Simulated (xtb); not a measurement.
dimethylether (C2H6O), singlet, geometry from GFN2-xTB. Base run: GFN2-xTB (xtb 6.7.1).

Geometry (Å):
```xyz
9

C      0.0010     1.1687    -0.1985
O     -0.0163     0.0022     0.5818
C      0.0099    -1.1702    -0.1895
H     -0.0216     2.0085     0.4928
H      0.9096     1.2247    -0.8118
H     -0.8723     1.2178    -0.8617
H     -0.0064    -2.0047     0.5083
H     -0.8630    -1.2310    -0.8522
H      0.9189    -1.2240    -0.8024
```
Charge 0, spin multiplicity 1.
All else is at xtb's defaults.
Base energy -11.38852 Eh.

Variants of this job, named by their change:

```
change                         ΔE vs base (kcal/mol)  SCF cycles  dipole (D)
-----------------------------  ---------------------  ----------  ----------
base                                           0.000           9        1.58
charge = 0; multiplicity = 5                   651.0          11        1.29
charge = 0; multiplicity = 3                   287.0           8        2.05
charge = -1; multiplicity = 2                  118.1           9           -
charge = 1; multiplicity = 4                   640.0          10           -
charge = 1; multiplicity = 2                   334.7           9           -
charge = 2; multiplicity = 1                   830.2           9           -
```

All states are at the same geometry, so the differences are vertical. In GFN-xTB differences between charges lack an empirical shift and aren't ionisation energies, and spin states lack spin polarisation.
